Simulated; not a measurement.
Zinc-blende AlP was calculated with r²SCAN50 (PAW).

Run with plane-wave cutoff 520 eV, 8×8×8 k mesh, Fermi–Dirac smearing 0.01 eV, scalar-relativistic PAW data made under PBE.

Properties against volume:

| V (Å³/atom) | P (GPa) | direct gap at Γ (eV) | smallest gap on the k mesh (eV) |
|---|---|---|---|
| 19.113 | 6.01 | 7.278 | 4.276 |
| 19.616 | 2.98 | 7.014 | 4.323 |
| 20.119 | 0.30 | 6.757 | 4.366 |
| 20.565 | -1.83 | 6.535 | 4.401 |
| 21.125 | -4.18 | 6.264 | 4.440 |

The fundamental gap (4.37 eV at the equilibrium volume, on the SCF mesh) lies elsewhere than Γ–Γ.

The program is a quantum-chemistry and plane-wave code.
